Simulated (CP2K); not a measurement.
**BLYP-D3(BJ)/DZVP-MOLOPT-SR-GTH (core potential) run of P4 (SMILES P12P3P1P23)**

Aim: the vertical singlet–triplet gap of P4 at BLYP-D3(BJ)/DZVP-MOLOPT-SR-GTH (core potential), from 2 runs. 

The calculation is run with CP2K 2026.2.

1 further run of the same task is left out (set aside as unsound or not needed).

**1. Starting point**

P4 has 4 atoms, charge 0, and is taken as a singlet. As SMILES, `P12P3P1P23`. The coordinates come from a PBE0-D4/def2-TZVP relaxation.

Bond lengths: P1–P2 2.184 Å, P1–P3 2.184 Å, P2–P3 2.184 Å, P1–P4 2.184 Å, P2–P4 2.184 Å, P3–P4 2.184 Å. Some angles: P1–P2–P3 60.0°, P1–P2–P4 60.0°, P3–P2–P4 60.0°, P2–P1–P3 60.0°, P2–P1–P4 60.0°, P3–P1–P4 60.0°, P1–P3–P2 60.0°, P1–P3–P4 60.0°, P2–P3–P4 60.0°, P1–P4–P2 60.0°.

**2. The energy at BLYP-D3(BJ)/DZVP-MOLOPT-SR-GTH (core potential)**

Contents of molecule.xyz:

```xyz
4

P     -0.724800    -0.100000     1.119400
P      1.294900     0.109800     0.315700
P     -0.185000    -1.091700    -0.749800
P     -0.385100     1.081900    -0.685200
```

Contents of qs.inp:

```
&GLOBAL
 PROJECT qs
 RUN_TYPE ENERGY
 PRINT_LEVEL MEDIUM
&END GLOBAL
&FORCE_EVAL
 METHOD QUICKSTEP
 &DFT
  BASIS_SET_FILE_NAME BASIS_MOLOPT
  POTENTIAL_FILE_NAME GTH_POTENTIALS
  &QS
   METHOD GPW
   EPS_DEFAULT 1.0E-10
  &END QS
  ! plane-wave cutoff in Ry
  &MGRID
   CUTOFF 400
   REL_CUTOFF 50
   NGRIDS 4
  &END MGRID
  ! isolated system
  &POISSON
   PERIODIC NONE
   POISSON_SOLVER MULTIPOLE
  &END POISSON
  &SCF
   SCF_GUESS ATOMIC
   EPS_SCF 1.0E-06
   MAX_SCF 150
   ADDED_MOS 3
   &DIAGONALIZATION
    ALGORITHM STANDARD
   &END DIAGONALIZATION
   &MIXING
    METHOD DIRECT_P_MIXING
    ALPHA 0.4
   &END MIXING
  &END SCF
  &XC
   &XC_FUNCTIONAL BLYP
   &END XC_FUNCTIONAL
   &VDW_POTENTIAL
    POTENTIAL_TYPE PAIR_POTENTIAL
    &PAIR_POTENTIAL
     TYPE DFTD3(BJ)
     PARAMETER_FILE_NAME dftd3.dat
     REFERENCE_FUNCTIONAL BLYP
     R_CUTOFF 15
    &END PAIR_POTENTIAL
   &END VDW_POTENTIAL
  &END XC
  ! extra output
  &PRINT
   &MOMENTS
    PERIODIC F
    REFERENCE COM
    MAX_MOMENT 1
   &END MOMENTS
   &MO ON
    ENERGIES T
    OCCUPATION_NUMBERS T
    NDIGITS 6
    &EACH
     QS_SCF 0
    &END EACH
    ADD_LAST NUMERIC
   &END MO
   &HIRSHFELD OFF
   &END HIRSHFELD
  &END PRINT
 &END DFT
 &SUBSYS
  ! box in angstrom
  &CELL
   ABC 9 9.2 8.9
   PERIODIC NONE
  &END CELL
  &TOPOLOGY
   COORD_FILE_NAME molecule.xyz
   COORD_FILE_FORMAT XYZ
   &CENTER_COORDINATES
   &END CENTER_COORDINATES
  &END TOPOLOGY
  &KIND P
   BASIS_SET DZVP-MOLOPT-SR-GTH-q5
   POTENTIAL GTH-BLYP-q5
  &END KIND
 &END SUBSYS
&END FORCE_EVAL
```

Started as:

```sh
$ OMP_NUM_THREADS=1 cp2k.psmp -i qs.inp -o qs.out
```

Standard output:

```text
CP2K| version string:                                       CP2K version 2026.2
[...]
 GLOBAL| Method name                                                        CP2K
[...]
 GLOBAL| Run type                                                         ENERGY
[...]
 DFT| Spin restricted Kohn-Sham (RKS) calculation                            RKS
 DFT| Multiplicity                                                             1
[...]
 DFT| Charge                                                                   0
[...]
 FUNCTIONAL| BECKE88:
 FUNCTIONAL| LYP:
[...]
 QS| Method:                                                                 GPW
[...]
 QS| Density cutoff [a.u.]:                                                200.0
[...]
 QS| Relative density cutoff [a.u.]:                                        25.0
[...]
                             - Atoms:                                          4
[...]
                             - Spherical basis functions:                     52
[...]
 Number of electrons:                                                         20
[...]
     1 P_Mix/Diag. 0.40E+00    1.6     0.62006881       -26.3253888414 -2.63E+01
[...]
    12 DIIS/Diag.  0.75E-06    1.3     0.00000094       -26.1879068339 -1.07E-11
  *** SCF run converged in    12 steps ***
[...]
  Overlap energy of the core charge distribution:               0.00000000041846
  Self energy of the core charge distribution:                -65.60343994741353
  Core Hamiltonian energy:                                     14.25791665619019
  Hartree energy:                                              31.66795055094281
  Exchange-correlation energy:                                 -6.49058812085960
  Dispersion energy:                                           -0.01974597318643
  Total energy:                                               -26.18790683390812
[...]
                     Mulliken Population Analysis
 #  Atom  Element  Kind  Atomic population                           Net charge
       1     P        1          4.999866                              0.000134
       2     P        1          5.000233                             -0.000233
       3     P        1          4.999954                              0.000046
       4     P        1          4.999947                              0.000053
 # Total charge                             20.000000                  0.000000
[...]
  Dipole moment [Debye]
    X= -0.3180974E-02 Y=  0.1571852E-04 Z= -0.1805041E-03  Total=      0.0031861
 ENERGY| Total FORCE_EVAL ( QS ) energy [hartree]            -26.187906833908119
[...]
```

It took 20 s on 1 thread of Intel Xeon at 2.70GHz, shared host; peak memory 0.73 GiB.

**3. The triplet at the same level**

Contents of job.inp:

```
&FORCE_EVAL
  METHOD QS
  &DFT
    BASIS_SET_FILE_NAME BASIS_MOLOPT
    POTENTIAL_FILE_NAME GTH_POTENTIALS
    MULTIPLICITY 3
    LSD T
    &QS
      METHOD GPW
      EPS_DEFAULT 1.0E-10
    &END QS
    &MGRID
      CUTOFF 400
      REL_CUTOFF 50
      NGRIDS 4
    &END MGRID
    &POISSON
      PERIODIC NONE
      POISSON_SOLVER MULTIPOLE
    &END POISSON
    &SCF
      SCF_GUESS ATOMIC
      EPS_SCF 1.0E-06
      MAX_SCF 50
      &OT
        MINIMIZER DIIS
        PRECONDITIONER FULL_SINGLE_INVERSE
      &END OT
      &OUTER_SCF
        EPS_SCF 1.0E-06
        MAX_SCF 8
      &END OUTER_SCF
    &END SCF
    &XC
      &XC_FUNCTIONAL BLYP
      &END XC_FUNCTIONAL
      &VDW_POTENTIAL
        POTENTIAL_TYPE PAIR_POTENTIAL
        &PAIR_POTENTIAL
          TYPE DFTD3(BJ)
          PARAMETER_FILE_NAME dftd3.dat
          REFERENCE_FUNCTIONAL BLYP
          R_CUTOFF 15
        &END PAIR_POTENTIAL
      &END VDW_POTENTIAL
    &END XC
    &PRINT
      &MOMENTS
        PERIODIC F
        REFERENCE COM
        MAX_MOMENT 1
      &END MOMENTS
      &MO_CUBES
        NLUMO 5
        NHOMO -1
        WRITE_CUBE F
      &END MO_CUBES
      &HIRSHFELD OFF
      &END HIRSHFELD
    &END PRINT
  &END DFT
  &SUBSYS
    &CELL
      ABC 9 9.2 8.9
      PERIODIC NONE
    &END CELL
    &COORD
      P     -0.724800    -0.100000     1.119400
      P      1.294900     0.109800     0.315700
      P     -0.185000    -1.091700    -0.749800
      P     -0.385100     1.081900    -0.685200
    &END COORD
    &TOPOLOGY
      &CENTER_COORDINATES
      &END CENTER_COORDINATES
    &END TOPOLOGY
    &KIND P
      BASIS_SET DZVP-MOLOPT-SR-GTH-q5
      POTENTIAL GTH-BLYP-q5
    &END KIND
  &END SUBSYS
&END FORCE_EVAL

&GLOBAL
  PROJECT job
  RUN_TYPE ENERGY
  PRINT_LEVEL MEDIUM
&END GLOBAL
```

Started as:

```sh
$ OMP_NUM_THREADS=1 cp2k.psmp -i job.inp > job.out 2>&1
```

Standard output, cut to the lines that bear on the results:

```text
CP2K| version string:                                       CP2K version 2026.2
[...]
 GLOBAL| Method name                                                        CP2K
[...]
 GLOBAL| Run type                                                         ENERGY
[...]
 DFT| Spin unrestricted (spin-polarized) Kohn-Sham calculation               UKS
 DFT| Multiplicity                                                             3
[...]
 DFT| Charge                                                                   0
[...]
 FUNCTIONAL| BECKE88:
 FUNCTIONAL| LYP:
[...]
 QS| Method:                                                                 GPW
[...]
 QS| Density cutoff [a.u.]:                                                200.0
[...]
 QS| Relative density cutoff [a.u.]:                                        25.0
[...]
                             - Atoms:                                          4
[...]
                             - Spherical basis functions:                     52
[...]
 Number of electrons:                                                         11
[...]
     1 OT DIIS     0.80E-01    3.5     0.08544569       -24.8287447629 -2.48E+01
[...]
    41 OT DIIS     0.80E-01    3.4     0.00000094       -26.0183884776 -3.17E-09
  *** SCF run converged in    41 steps ***
[...]
  Overlap energy of the core charge distribution:               0.00000000041846
  Self energy of the core charge distribution:                -65.60343994741353
  Core Hamiltonian energy:                                     14.50934220382917
  Hartree energy:                                              31.60716802187996
  Exchange-correlation energy:                                 -6.51171278312324
  Dispersion energy:                                           -0.01974597318643
  Total energy:                                               -26.01838847759563
[...]
                     Mulliken Population Analysis
 #  Atom  Element  Kind  Atomic population (alpha,beta) Net charge  Spin moment
       1     P        1         2.751473     2.248937    -0.000410     0.502537
       2     P        1         2.750608     2.249653    -0.000261     0.500955
       3     P        1         2.749463     2.250417     0.000119     0.499046
[...]
  Dipole moment [Debye]
    X= -0.5023642E-02 Y=  0.2686575E-02 Z= -0.6999870E-02  Total=      0.0090251
[...]
 HOMO - LUMO gap [eV] :    0.344938
 ENERGY| Total FORCE_EVAL ( QS ) energy [hartree]            -26.018388477595625
[...]
```

Wall time 5.1 min (1 thread of Intel Xeon at 2.70GHz, shared host); peak memory 0.92 GiB.

**4. Summary of results**

At BLYP-D3(BJ)/DZVP-MOLOPT-SR-GTH (core potential):

| quantity | value |
| --- | --- |
| singlet: total energy | -26.18791 Eh |
| singlet: dipole moment | 0.00 D |
| singlet: HOMO energy | -6.21 eV |
| singlet: LUMO energy | -1.12 eV |
| singlet: HOMO–LUMO gap | 5.09 eV |
| singlet: dispersion energy | -51.84 kJ/mol |
| triplet: total energy | -26.01839 Eh |
| triplet: dipole moment | 0.01 D |
| triplet: HOMO energy (highest over α and β) | -1.77 eV |
| triplet: dispersion energy | -51.84 kJ/mol |
| triplet: ⟨S²⟩ | 2.014 |
| vertical energy of the triplet above the singlet | 4.613 eV |

In words: At this shape the triplet lies 4.61 eV (445 kJ/mol) above the singlet.
